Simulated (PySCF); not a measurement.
PySCF input:

```python
from pyscf import gto, scf, dft

mol = gto.M(
    atom='''
    C    -0.00000000   -0.00000000   -0.52559507
    N     0.00000000    0.00000000    0.68179640
    H    -0.00000000   -0.00000000   -1.61900441
    ''',
    basis='def2-tzvpd',
    charge=1,
    spin=1,
    symmetry='C2v',
    verbose=4,
)

mf = dft.UKS(mol, xc='bp86').density_fit(auxbasis='def2-universal-jkfit')
mf.grids.level = 3
mf.conv_tol = 1e-9
mf.max_cycle = 100
mf.max_memory = 1500
mf.kernel()
if not mf.converged:
    mf = mf.newton()
    mf.kernel(mf.make_rdm1())
mf.analyze()
```

Question: What final total energy does it print?

Answer: -92.96196 Eh (BP86/def2-TZVPD).
